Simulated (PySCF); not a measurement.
Gas-phase reaction: CCl₄ + t-C₂H₂Cl₂ → 2 CHCl₂ + CCl₂

Energies from PySCF (xtb for GFN2), thermal terms from the rigid-rotor harmonic-oscillator model, ideal gas at 1 bar. † marks an energy on the PBE0/def2-TZVP geometry and frequencies; other levels use their own. MP2 and CCSD(T) freeze the core. 6-31G* has spherical d functions here. Open shells (unrestricted): CHCl₂ (multiplicity 2); the rest are closed-shell singlets. GFN2 has no spin-polarisation term. B3LYP is the form with VWN-RPA correlation. CHCl₂: computed as isolated molecules; such fragments, hydroxides, amides, oligomers or adducts are transient or little studied in the gas. MP2 isn't extrapolated to the basis-set limit. CCSD(T) isn't extrapolated to the basis-set limit. Warning, large T1 diagnostic: CCl₂ (CCSD(T)/def2-SVP†).

```
level               ΔH°(298 K), kJ
------------------  --------------
B3LYP/6-31G*                     ?
B3LYP/def2-TZVP†               444
CCSD(T)/def2-SVP†              504
GFN2-xTB                         ?
HF/def2-TZVP†                  356
MP2/def2-SVP†                    ?
PBE/def2-TZVP†                 456
PBE0/def2-QZVP†                464
ωB97X-V/def2-TZVP†               ?
```

Task: Fill in the missing entries.

Result: 
- B3LYP/6-31G*, ΔH°(298 K), kJ: 462
- GFN2-xTB, ΔH°(298 K), kJ: 534
- MP2/def2-SVP†, ΔH°(298 K), kJ: 555
- ωB97X-V/def2-TZVP†, ΔH°(298 K), kJ: 486
